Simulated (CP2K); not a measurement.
**UB3LYP/6-31G(d) (spherical functions) run of CH5Si (SMILES C[SiH2])**

What is the vertical ionisation energy of CH5Si at UB3LYP/6-31G* (spherical functions)? 

The calculation is run with CP2K 2026.2.

2 further runs of the same task are left out: 2 set aside as unsound or not needed. Runs told in other sessions of the task aren't counted.

## Step 1: The system as given

CH5Si has 7 atoms, charge 0, and is taken as a doublet. As SMILES, `C[SiH2]`. The shape is that of a PBE0-D4/def2-TZVP optimisation.

Bond lengths: C1–Si2 1.875 Å, C1–H3 1.094 Å, C1–H4 1.092 Å, C1–H5 1.092 Å, Si2–H6 1.491 Å, Si2–H7 1.490 Å. Angles: C1–Si2–H6 111.8°, C1–Si2–H7 111.8°, Si2–C1–H3 110.5°, Si2–C1–H4 110.8°, Si2–C1–H5 110.8°, H6–Si2–H7 109.5°, H3–C1–H4 108.1°, H3–C1–H5 108.2°, H4–C1–H5 108.3°.

## Step 2: The energy at UB3LYP/6-31G(d) (spherical functions)

job.inp reads:

```
&GLOBAL
  PROJECT job
  RUN_TYPE ENERGY
  PRINT_LEVEL MEDIUM
&END GLOBAL

&FORCE_EVAL
  METHOD QUICKSTEP
  &DFT
    BASIS_SET_FILE_NAME ./6_31gs.basis
    POTENTIAL_FILE_NAME POTENTIAL
    CHARGE 0
    MULTIPLICITY 2
    UKS T
    ! Quickstep
    &QS
      METHOD GAPW
      EPS_DEFAULT 1.0E-10
    &END QS
    ! plane-wave cutoff in Ry
    &MGRID
      CUTOFF 280
      REL_CUTOFF 50
      NGRIDS 4
    &END MGRID
    &POISSON
      PERIODIC NONE
      POISSON_SOLVER MULTIPOLE
    &END POISSON
    ! self-consistent field
    &SCF
      SCF_GUESS ATOMIC
      EPS_SCF 1.0E-07
      MAX_SCF 100
      ADDED_MOS 5
      &DIAGONALIZATION
        ALGORITHM STANDARD
      &END DIAGONALIZATION
      &MIXING
        METHOD DIRECT_P_MIXING
        ALPHA 0.4
      &END MIXING
    &END SCF
    &XC
      &XC_FUNCTIONAL
        &HYB_GGA_XC_B3LYP
        &END HYB_GGA_XC_B3LYP
      &END XC_FUNCTIONAL
      ! exact exchange
      &HF
        FRACTION 0.2
        &SCREENING
          EPS_SCHWARZ 1.0E-10
          SCREEN_ON_INITIAL_P F
        &END SCREENING
        &INTERACTION_POTENTIAL
          POTENTIAL_TYPE COULOMB
        &END INTERACTION_POTENTIAL
        &MEMORY
          MAX_MEMORY 1050
        &END MEMORY
      &END HF
    &END XC
    ! extra output
    &PRINT
      &MOMENTS
        PERIODIC F
        REFERENCE COM
        MAX_MOMENT 1
      &END MOMENTS
      &MO ON
        ENERGIES T
        OCCUPATION_NUMBERS T
        NDIGITS 6
        &EACH
          QS_SCF 0
        &END EACH
        ADD_LAST NUMERIC
      &END MO
      &LOWDIN ON
      &END LOWDIN
      &HIRSHFELD OFF
      &END HIRSHFELD
    &END PRINT
  &END DFT
  ! structure
  &SUBSYS
    ! vacuum box
    &CELL
      ABC [angstrom] 9.5 10.2 8.6
      PERIODIC NONE
    &END CELL
    &COORD
      C      4.425650     4.065250     4.583750
      Si     4.724450     5.903250     4.802550
      H      4.343450     3.813550     3.521950
      H      5.247450     3.485150     5.008050
      H      3.501150     3.760750     5.078050
      H      3.596750     6.714850     4.262850
      H      5.998850     6.336450     4.162550
    &END COORD
    &KIND C
      BASIS_SET 6-31Gs
      POTENTIAL ALL
      LEBEDEV_GRID 194
      RADIAL_GRID 100
    &END KIND
    &KIND Si
      BASIS_SET 6-31Gs
      POTENTIAL ALL
      LEBEDEV_GRID 194
      RADIAL_GRID 100
    &END KIND
    &KIND H
      BASIS_SET 6-31Gs
      POTENTIAL ALL
      LEBEDEV_GRID 194
      RADIAL_GRID 100
    &END KIND
  &END SUBSYS
&END FORCE_EVAL
```

On the command line:

```bash
$ OMP_NUM_THREADS=1 cp2k.psmp -i job.inp > job.out 2>&1
```

The program printed:

```text
CP2K| version string:                                       CP2K version 2026.2
[...]
 GLOBAL| Method name                                                        CP2K
[...]
 GLOBAL| Run type                                                         ENERGY
[...]
 DFT| Spin unrestricted (spin-polarized) Kohn-Sham calculation               UKS
 DFT| Multiplicity                                                             2
[...]
 DFT| Charge                                                                   0
[...]
 FUNCTIONAL| HYB_GGA_XC_B3LYP:
[...]
 QS| Method:                                                                GAPW
[...]
 QS| Density cutoff [a.u.]:                                                140.0
[...]
 QS| Relative density cutoff [a.u.]:                                        25.0
[...]
                             - Atoms:                                          7
[...]
                             - Spherical basis functions:                     42
[...]
 Number of electrons:                                                         13
[...]
     1 P_Mix/Diag. 0.40E+00    2.6     0.23834252      -330.6717516735 -3.31E+02
[...]
    15 DIIS/Diag.  0.16E-06    1.7     0.00000008      -330.5558281694 -1.36E-12
  *** SCF run converged in    15 steps ***
[...]
  Overlap energy of the core charge distribution:               0.00000252671985
  Self energy of the core charge distribution:               -161.82552365812572
  Core Hamiltonian energy:                                   -166.65517054845043
  Hartree energy:                                              48.88590795832521
  Exchange-correlation energy:                                 -7.65417406081723
  Hartree-Fock Exchange energy:                                -5.45995246612398
[...]
  Ideal and single determinant S**2 :                    0.750000       0.751269
[...]
                     Mulliken Population Analysis
 #  Atom  Element  Kind  Atomic population (alpha,beta) Net charge  Spin moment
       1     C        1         3.331657     3.327535    -0.659193     0.004122
       2     Si       2         7.350103     6.396587     0.253309     0.953516
       3     H        3         0.421920     0.396497     0.181583     0.025423
       4     H        3         0.411959     0.412551     0.175490    -0.000591
       5     H        3         0.411979     0.412595     0.175426    -0.000616
       6     H        3         0.536247     0.527171    -0.063418     0.009075
       7     H        3         0.536134     0.527063    -0.063197     0.009071
 # Total charge and spin       13.000000    12.000000    -0.000000     1.000000
[...]
  Dipole moment [Debye]
    X= -0.1466902E+00 Y= -0.9026835E+00 Z= -0.1440079E+00  Total=      0.9257936
 ENERGY| Total FORCE_EVAL ( QS ) energy [hartree]           -330.555828169410859
[...]
```

Run time: 27 s. Hardware: 1 thread of Intel Xeon 6975P-C (Granite Rapids), shared host; peak memory 0.65 GiB.

## Step 3: The singlet cation, same level

gas.inp reads:

```
&GLOBAL
    PROJECT gas
    RUN_TYPE ENERGY
    PRINT_LEVEL MEDIUM
&END GLOBAL
&FORCE_EVAL
    METHOD QUICKSTEP
    &DFT
        BASIS_SET_FILE_NAME ./6_31gs.basis
        POTENTIAL_FILE_NAME POTENTIAL
        CHARGE 1
        &QS
            METHOD GAPW
            EPS_DEFAULT 1.0E-10
        &END QS
        &MGRID
            CUTOFF 280
            REL_CUTOFF 50
            NGRIDS 4
        &END MGRID
        &POISSON
            PERIODIC NONE
            POISSON_SOLVER MULTIPOLE
        &END POISSON
        ! SCF settings
        &SCF
            SCF_GUESS ATOMIC
            EPS_SCF 1.0E-07
            MAX_SCF 150
            ADDED_MOS 10
            &DIAGONALIZATION
                ALGORITHM STANDARD
            &END DIAGONALIZATION
            &MIXING
                METHOD DIRECT_P_MIXING
                ALPHA 0.4
            &END MIXING
        &END SCF
        &XC
            &XC_FUNCTIONAL
                &HYB_GGA_XC_B3LYP
                &END HYB_GGA_XC_B3LYP
            &END XC_FUNCTIONAL
            &HF
                FRACTION 0.2
                &SCREENING
                    EPS_SCHWARZ 1.0E-10
                &END SCREENING
                &MEMORY
                    MAX_MEMORY 1050
                &END MEMORY
            &END HF
        &END XC
        ! extra output
        &PRINT
            &MOMENTS
                PERIODIC F
                REFERENCE COM
                MAX_MOMENT 1
            &END MOMENTS
            &MO ON
                ENERGIES T
                OCCUPATION_NUMBERS T
                NDIGITS 6
                &EACH
                    QS_SCF 0
                &END EACH
                ADD_LAST NUMERIC
            &END MO
            &LOWDIN ON
            &END LOWDIN
            &HIRSHFELD OFF
            &END HIRSHFELD
            &MO_MOLDEN ON
                NDIGITS 8
            &END MO_MOLDEN
        &END PRINT
    &END DFT
    &SUBSYS
        &CELL
            ABC 9.5 10.2 8.6
            PERIODIC NONE
        &END CELL
        &COORD
            C      4.425650     4.065250     4.583750
            Si     4.724450     5.903250     4.802550
            H      4.343450     3.813550     3.521950
            H      5.247450     3.485150     5.008050
            H      3.501150     3.760750     5.078050
            H      3.596750     6.714850     4.262850
            H      5.998850     6.336450     4.162550
        &END COORD
        &KIND C
            BASIS_SET 6-31Gs
            POTENTIAL ALL
            LEBEDEV_GRID 194
            RADIAL_GRID 100
        &END KIND
        &KIND Si
            BASIS_SET 6-31Gs
            POTENTIAL ALL
            LEBEDEV_GRID 194
            RADIAL_GRID 100
        &END KIND
        &KIND H
            BASIS_SET 6-31Gs
            POTENTIAL ALL
            LEBEDEV_GRID 194
            RADIAL_GRID 100
        &END KIND
    &END SUBSYS
&END FORCE_EVAL
```

On the command line:

```bash
$ OMP_NUM_THREADS=1 cp2k.psmp -i gas.inp -o gas.out
```

The program printed:

```text
CP2K| version string:                                       CP2K version 2026.2
[...]
 GLOBAL| Method name                                                        CP2K
[...]
 GLOBAL| Run type                                                         ENERGY
[...]
 DFT| Spin restricted Kohn-Sham (RKS) calculation                            RKS
 DFT| Multiplicity                                                             1
[...]
 DFT| Charge                                                                   1
[...]
 FUNCTIONAL| HYB_GGA_XC_B3LYP:
[...]
 QS| Method:                                                                GAPW
[...]
 QS| Density cutoff [a.u.]:                                                140.0
[...]
 QS| Relative density cutoff [a.u.]:                                        25.0
[...]
                             - Atoms:                                          7
[...]
                             - Spherical basis functions:                     42
[...]
 Number of electrons:                                                         24
[...]
     1 P_Mix/Diag. 0.40E+00    1.9     0.47981831      -322.6156223574 -3.23E+02
[...]
    14 DIIS/Diag.  0.45E-07    0.9     0.00000002      -330.2558626992 -1.76E-12
  *** SCF run converged in    14 steps ***
[...]
  Overlap energy of the core charge distribution:               0.00000252671985
  Self energy of the core charge distribution:               -161.82552365812572
  Core Hamiltonian energy:                                   -166.96996581821503
  Hartree energy:                                              49.25088314055339
  Exchange-correlation energy:                                 -7.42437524527239
  Hartree-Fock Exchange energy:                                -5.40261185274637
[...]
                     Mulliken Population Analysis
 #  Atom  Element  Kind  Atomic population                           Net charge
       1     C        1          6.709044                             -0.709044
       2     Si       2         13.224450                              0.775550
       3     H        3          0.712716                              0.287284
       4     H        3          0.737328                              0.262672
       5     H        3          0.737334                              0.262666
       6     H        3          0.939529                              0.060471
       7     H        3          0.939599                              0.060401
 # Total charge                             24.000000                  1.000000
[...]
  Dipole moment [Debye]
    X=  0.2051049E+00 Y=  0.1046877E+01 Z=  0.8954053E+00  Total=      1.3927566
 ENERGY| Total FORCE_EVAL ( QS ) energy [hartree]           -330.255862699161582
[...]
```

It took 16 s on 1 thread of Intel Xeon 6975P-C (Granite Rapids), shared host; peak memory 0.55 GiB.

## Step 4: Summary of results

At UB3LYP/6-31G* (spherical functions):

```
                                          quantity          value
                       doublet CH5Si: total energy  -330.55583 Eh
                      doublet CH5Si: dipole moment         0.93 D
 doublet CH5Si: HOMO energy (highest over α and β)       -5.49 eV
  doublet CH5Si: LUMO energy (lowest over α and β)       -2.36 eV
                               doublet CH5Si: ⟨S²⟩          0.751
                      singlet cation: total energy  -330.25586 Eh
                       singlet cation: HOMO energy      -15.64 eV
                       singlet cation: LUMO energy      -10.67 eV
                     singlet cation: HOMO–LUMO gap        4.96 eV
vertical ionisation energy (to the singlet cation)       8.162 eV
```

In words: The vertical ionisation energy comes to 8.16 eV (188 kcal/mol).
